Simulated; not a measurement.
`NC1C=C1` + H₂O → `OC1C=C1` + NH₃ at 400 K and 1 bar (formal hydrolysis of a C–N bond).

Program: an electronic-structure code. Geometries: PBE0-D4/def2-TZVP. ΔE: electronic, gas phase. CCSD(T)/CBS adds triple-zeta CCSD(T) − MP2 to the extrapolated MP2 energy (def2 sets, frozen cores). This one scheme is used for every species. One conformer a species, not always the lowest.

```csv
species,CCSD(T)/CBS energy (Eh),H − E (kJ/mol),S (J/(mol·K))
`NC1C=C1`,-171.76334,215.9,301.3
H₂O,-76.37941,69.8,198.6
`OC1C=C1`,-191.63151,181.7,299.8
NH₃,-56.50880,104.2,203.1
```

H − E and S are ideal-gas, rigid-rotor, harmonic terms from PBE0-D4/def2-TZVP, for one conformer and one mirror image of each species. 1 Eh = 2625.50 kJ/mol, R = 8.31446 J/(mol·K).

Q: By hand: ΔE, ΔH, ΔS and ΔG.

A: ΔE = (-191.63151) + (-56.50880) − (-171.76334) − (-76.37941) = 0.00244 Eh = 6.4 kJ/mol. Δ(H − E) = 181.7 + 104.2 − 215.9 − 69.8 = 0.2, so ΔH = 6.6 kJ/mol. ΔS = 299.8 + 203.1 − 301.3 − 198.6 = 3.0 J/(mol·K). ΔG = 6.6 − 400 × (3.0)/1000 = 5.4 kJ/mol.

Q: By hand: the equilibrium constant, and the temperature at which ΔG would vanish if ΔH and ΔS stayed fixed.

A: log₁₀ K = −ΔG/(RT ln 10) = -0.7. ΔG = 0 at ΔH/ΔS = 2200 K, though so small a ΔH makes that figure unsure.

The number of gas molecules stays the same, so ΔS is small and ΔH decides. The sign of ΔG lies within the doubt. A doubt of 5 kJ/mol in ΔE shifts log₁₀ K by 0.7 here. Other conformers and mirror images would add mixing entropy, several J/(mol·K) or more a flexible species. These are equilibria of isolated gas molecules and say nothing of rates. Largest T1 diagnostic: 0.011 (customary marks: 0.02 for closed shells, 0.045 for open ones).

Wall-clock times of runs on species here (3 to 9 atoms): PBE0-D4/def2-TZVP relaxation (4 runs), 0.8 to 23 s each; PBE0-D4/def2-TZVP vibrational analysis (4 runs), 0.8 s to 1.7 min each. They ran on 2 threads of various AMD EPYC, Arm Neoverse and Intel Xeon processors (where recorded). Some hosts were shared, and the program was a development build.
